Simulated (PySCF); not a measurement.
Match the calculated data to a structure.

| technique | computed result |
| --- | --- |
| Rotational structure | rotational constants A, B, C: 4.574, 2.627, 2.559 GHz [PBE0-D3(BJ)/def2-TZVP] |
| NMR, other nuclei | isotropic shieldings of nuclei other than C and H, by class: 246 (1 O) ppm [GIAO PBE0/pcSseg-2] |
| 1H NMR | chemical shifts (computed TMS as zero) by class: 1.36 (2 H), 1.11 (6 H), 1.01 (3 H), -0.51 (1 H) ppm [GIAO PBE0/pcSseg-2] |
| 13C NMR | chemical shifts (computed TMS as zero) by class: 74.3 (1 C), 42.4 (1 C), 31.1 (2 C), 9.5 (1 C) ppm [GIAO PBE0/pcSseg-2] |
| Dipole | 1.54 D [PBE0/pcSseg-2] |

Gas-phase values; electronic properties from PySCF, density fitting. Levels stand in brackets. Geometry: PBE0-D3(BJ)/def2-TZVP, one conformer, isolated molecule. NMR values are class means; diastereotopic atoms form classes of their own.

Question: Which candidate is it?
A. `CCC(O)CC`
B. `CC(C)(C)CO`
C. `CCC(C)(C)O`

Answer: C. It is `CCC(C)(C)O`. Numbering: `[CH3:1][CH2:2][C:3]([CH3:4])([CH3:5])[OH:6]`. Its formula, C5H12O, gives 0 degrees of unsaturation, so no ring and no π bond. 5 carbons fall into 4 classes; from least to most shielded: carbinol carbon (C–OH) [C3] (74.3 ppm), chain CH2 carbon [C2] (42.4 ppm), methyl carbon [C4/C5] (31.1 ppm, 2 C, up to 10.4 ppm apart in this geometry), methyl carbon [C1] (9.5 ppm). Hydrogen classes from least to most shielded: 2 H on a chain CH2 carbon, C2 (1.36 ppm), 6 H on 2 methyl carbons, C4/C5 (1.11 ppm, a mean of values up to 0.9 ppm apart in this geometry), 3 H on a methyl carbon, C1 (1.01 ppm, a mean of values up to 0.6 ppm apart in this geometry), 1 H on an alcohol oxygen, O6 (-0.51 ppm). The other shieldings belong to: 246 ppm, alcohol oxygen [O6]. The optimised geometry has point group C1 and is an asymmetric top.

The others, at the same levels:
- `CC(C)(C)CO` fails: it has 3 carbon classes against 4; its computed 13C shifts are 80.0 (1 C), 35.9 (1 C), 27.9 (3 C) ppm and 1H shifts are 3.26 (2 H), 0.86 (9 H), 0.45 (1 H) ppm.
- `CCC(O)CC` fails: it has 3 carbon classes against 4; its computed 13C shifts are 80.9 (1 C), 38.6 (2 C), 13.1 (2 C) ppm, 1H shifts are 3.08 (1 H), 1.56 (2 H), 1.08 (6 H), 0.95 (2 H), -1.33 (1 H) ppm and rotational constant A is 7.318 GHz (against 4.574 GHz).

Each candidate is one conformer, not necessarily the lowest. The conformers computed, where there is a choice (atom-mapped SMILES and torsion angles):
- `[CH3:1][CH2:2][C:3]([CH3:4])([CH3:5])[OH:6]`: C1–C2–C3–C4 58°, H–O6–C3–C2 -63°
- `[CH3:1][C:2]([CH3:3])([CH3:4])[CH2:5][OH:6]`: C1–C2–C5–O6 61°, H–O6–C5–C2 -69°
- `[CH3:1][CH2:2][CH:3]([OH:4])[CH2:5][CH3:6]`: C1–C2–C3–O4 -59°, C2–C3–C5–C6 -176°, H–O4–C3–C2 -63°

Wall time of the runs with 18 atoms in the input: PBE0/pcSseg-2 NMR shielding (3 runs), 95 s to 3.9 min each; PBE0-D3(BJ)/def2-TZVP geometry optimisation (2 runs), 5.4 to 9.2 min each. They ran on 2 threads of AMD EPYC or Intel Xeon at 2.5 GHz. Each time covers all that its run computed. The hosts were shared with other jobs, which can slow a run.
